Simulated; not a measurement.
How the smallest direct gap on the k points sampled of rock-salt SrO moves with the method

No measured value is used here.

```json
[
 {"level (code)": "LDA+SOC", "value (eV)": "3.21", "cell (Å³/atom)": "17.17"},
 {"level (code)": "PBE", "value (eV)": "3.40", "cell (Å³/atom)": "17.17"},
 {"level (code)": "PBEsol-D3(BJ)", "value (eV)": "3.22", "cell (Å³/atom)": "16.34"},
 {"level (code)": "PBE0", "value (eV)": "5.63", "cell (Å³/atom)": "17.17"},
 {"level (code)": "G0W0@PBEsol", "value (eV)": "5.51", "cell (Å³/atom)": "17.19"}
]
```

At these levels the smallest gap is indirect and lower: LDA+SOC 3.14, PBE 3.32, PBEsol-D3(BJ) 3.18, PBE0 5.53, G0W0@PBEsol 5.40 eV. Computed values are for a static lattice. Spin–orbit coupling is included only where a level's name says +SOC; with heavier elements it mostly lowers gaps and can invert bands.  Values are at the measured cell; PBEsol-D3(BJ) at the level's own equilibrium cell. Cutoffs and k meshes differ between the levels. The program's density-functional and Hartree–Fock values are scalar-relativistic unless marked +SOC, with PAW data made under PBE.

The program is a first-principles code.
